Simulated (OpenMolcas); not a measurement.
**doublet BCl+: levels of theory compared**

We compute a comparison of 3 runs (UB3LYP/STO-3G, UPBE0/STO-3G, USVWN5/STO-3G) of doublet BCl+. 

The calculation is run with OpenMolcas 26.06.

### 1 The system as given

The species is BCl+ (2 atoms), meant as a doublet with charge +1. As SMILES of the parent species, `[B]Cl`. The coordinates come from a GFN2-xTB relaxation. That shape belongs to the parent species and isn't relaxed for this state.

Bond lengths: B1–Cl2 1.579 Å.

### 2 The energy at UB3LYP/STO-3G (run 1)

Contents of struct.xyz:

```xyz
2

B      0.000000     0.000000     0.000000
Cl     0.000000     0.000000     1.578530
```

Contents of test.input:

```
&GATEWAY
 BASLIB=$CurrDir
 COORD=struct.xyz
 BASIS=STO-3G
 GROUP=NoSym

&SEWARD
 GRIDINPUT
 Grid=UltraFine
 End of Grid

&SCF
 UHF
 CHARGE=1
 SPIN=2
 KSDFT=B3LYP
 THRESHOLDS=1e-10 1e-07 1e-07 1e-05
 PRORBITALS=1 1
```

The basis set STO-3G is read from a file made from the Basis Set Exchange's data (not shown).

On the command line:

```bash
$ export MOLCAS_MEM=1860
$ pymolcas test.input > test.log
```

What it wrote:

```text
--- Start Module: gateway ---
[...]
--- Stop Module: gateway /rc=_RC_ALL_IS_WELL_ ---
--- Start Module: seward ---
[...]
      Basis functions           14
--- Stop Module: seward /rc=_RC_ALL_IS_WELL_ ---
--- Start Module: scf ---
[...]
       Convergence after  14 Iterations
[...]
::    Total KS-DFT energy                            -479.2937318283
[...]
      Total spin, S                                     0.5040604387
[...]
      Total electronic charge=   21.000000
      Total            charge=    1.000000
[...]
      Dipole Moment (debye):
      Origin of the operator (angstrom)=    0.0000    0.0000    1.2006
                   X= -8.5932E-16               Y= -6.4043E-16               Z= -3.7126E+00           Total=  3.7126E+00
      Center of Charge (angstrom)
[...]
--- Stop Module: scf /rc=_RC_ALL_IS_WELL_ ---
[...]
```

Run time: 4.2 s. Hardware: 1 thread of Arm Neoverse V1, shared host; peak memory 0.37 GiB.

### 3 A single-point energy at UPBE0/STO-3G (run 2)

struct.xyz is that of step 2.

Contents of test.inp:

```
* BCl Kohn-Sham DFT
>>> EXPORT MOLCAS_PRINT=2
&GATEWAY
BASLIB=$CurrDir
COORD=struct.xyz
BASIS=STO-3G
GROUP=NoSym
&SEWARD
GRIDINPUT
Grid=UltraFine
End of Grid
&SCF
UHF
CHARGE=1
SPIN=2
KSDFT=PBE0
THRESHOLDS=1e-10 1e-07 1e-07 1e-05
PRORBITALS=1 1
```

The basis set STO-3G is read from a file made from the Basis Set Exchange's data (not shown).

On the command line:

```bash
$ export MOLCAS_MEM=1860
$ pymolcas test.inp > test.log
```

What it wrote:

```text
--- Start Module: gateway ---
[...]
--- Stop Module: gateway /rc=_RC_ALL_IS_WELL_ ---
--- Start Module: seward ---
[...]
      Basis functions           14
--- Stop Module: seward /rc=_RC_ALL_IS_WELL_ ---
--- Start Module: scf ---
[...]
       Convergence after  15 Iterations
[...]
::    Total KS-DFT energy                            -479.1307170487
[...]
      Total spin, S                                     0.5059219835
[...]
      Total electronic charge=   21.000000
      Total            charge=    1.000000
[...]
      Dipole Moment (debye):
      Origin of the operator (angstrom)=    0.0000    0.0000    1.2006
                   X= -9.6945E-16               Y=  1.0118E-15               Z= -3.7779E+00           Total=  3.7779E+00
      Center of Charge (angstrom)
[...]
--- Stop Module: scf /rc=_RC_ALL_IS_WELL_ ---
[...]
```

It took 3.9 s on 1 thread of Arm Neoverse V1, shared host; peak memory 0.37 GiB.

### 4 A single-point energy at USVWN5/STO-3G (run 3)

struct.xyz is that of step 3.

Contents of test.inp:

```
>>> EXPORT MOLCAS_PRINT=2

&GATEWAY
  BasLib
  $CurrDir
  Coord
  struct.xyz
  Basis
  STO-3G
  Group
  NoSym

&SEWARD
  GridInput
  Grid=UltraFine
  End of Grid

&SCF
  UHF
  Charge
  1
  Spin
  2
  KSDFT
  SVWN5
  Thresholds
  1e-10 1e-07 1e-07 1e-05
  PrOrbitals
  1 1
```

The basis set STO-3G is read from a file made from the Basis Set Exchange's data (not shown).

On the command line:

```bash
$ export MOLCAS_MEM=1860
$ pymolcas test.inp > test.log
```

What it wrote:

```text
--- Start Module: gateway ---
[...]
--- Stop Module: gateway /rc=_RC_ALL_IS_WELL_ ---
--- Start Module: seward ---
[...]
      Basis functions           14
--- Stop Module: seward /rc=_RC_ALL_IS_WELL_ ---
--- Start Module: scf ---
[...]
       Convergence after  15 Iterations
[...]
::    Total KS-DFT energy                            -477.4860312414
[...]
      Total spin, S                                     0.5058392221
[...]
      Total electronic charge=   21.000000
      Total            charge=    1.000000
[...]
      Dipole Moment (debye):
      Origin of the operator (angstrom)=    0.0000    0.0000    1.2006
                   X= -1.1102E-15               Y= -7.0254E-16               Z= -3.4825E+00           Total=  3.4825E+00
      Center of Charge (angstrom)
[...]
--- Stop Module: scf /rc=_RC_ALL_IS_WELL_ ---
[...]
```

Wall time 3.6 s (1 thread of Arm Neoverse V1, shared host); peak memory 0.37 GiB.

### 5 Overview of the runs

```csv
run,level,energy (Eh),HOMO energy (eV),LUMO energy (eV),⟨S²⟩,wall time
1,UB3LYP/STO-3G,-479.293732,-17.10,-11.49,0.758,4.2 s
2,UPBE0/STO-3G,-479.130717,-17.50,-11.03,0.762,3.9 s
3,USVWN5/STO-3G,-477.486031,-15.52,-12.48,0.762,3.6 s
```

### 6 Results

| quantity | value |
| --- | --- |
| run 3: total energy | -477.48603 Eh |
| run 3: HOMO energy (highest over α and β) | -15.52 eV |
| run 3: LUMO energy (lowest over α and β) | -12.48 eV |
| run 3: ⟨S²⟩ | 0.762 |

**Reading.** Totals of different functionals can't be ranked against each other. In runs 1, 2, 3 the basis is minimal, so the values are rough. All runs together took 12 s, the longest 4.2 s.
